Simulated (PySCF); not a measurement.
An unknown gives this computed stick spectrum. Method used: PySCF 2.14.0, density-fitted response routines, TDDFT wB97X-D/def2-SVPD, vertical, gas phase, core orbitals frozen in the response. Geometries: PBE0-D3(BJ)/def2-SVP, one conformer each.

```
state  λ (nm)       f
   S1   194.6   0.172
   S2   179.8   0.035
   S3   158.5  0.0028
   S4   154.2   0.011
   S5   150.8   0.012
   S6   149.5   0.012
   S7   143.9   0.015
   S8   143.0  0.0007
   S9   142.1   0.015
  S10   139.6   0.025
```

Orbital energies (eV): HOMO-3 -12.30, HOMO-2 -11.83, HOMO-1 -11.46, HOMO -8.82, LUMO 1.84, LUMO+1 2.36, LUMO+2 3.10.

Question: Which candidate is it? All have the formula C4H5FO.
A. `F[C@H]1COC=C1`
B. `C=C(C=O)CF`
C. `O[C@H]1CC=C1F`

Answer: A. Its S1 lies at 6.37 eV; the nearest of the others has S1 at 6.98 eV. S1 is HOMO→LUMO (95%). Löwdin shares by element: HOMO carbon 59% or more, oxygen 27%; LUMO carbon 64% or more, oxygen 10% (atoms not listed hold the other 26%). At the same level the other candidates give, for their lowest levels:
- `C=C(C=O)CF`: 317 nm (f 0.000); 203 nm (f 0.332); 174 nm (f 0.000); 164 nm (f 0.001); 160 nm (f 0.049); T1 3.41 eV; HOMO -9.86, LUMO -0.29 eV
- `O[C@H]1CC=C1F`: 178 nm (f 0.134); 176 nm (f 0.010); 166 nm (f 0.056); 159 nm (f 0.002); 158 nm (f 0.007); T1 4.46 eV; HOMO -9.23, LUMO 1.83 eV
Triplets come from the Tamm–Dancoff approximation.

Cost: 3 timed runs behind this (TDDFT wB97X-D/def2-SVPD; inputs of 11 atoms) took 37 to 81 s of wall time each, on one thread of Arm Neoverse V1 (where recorded). Some hosts were shared, so the times are rough.
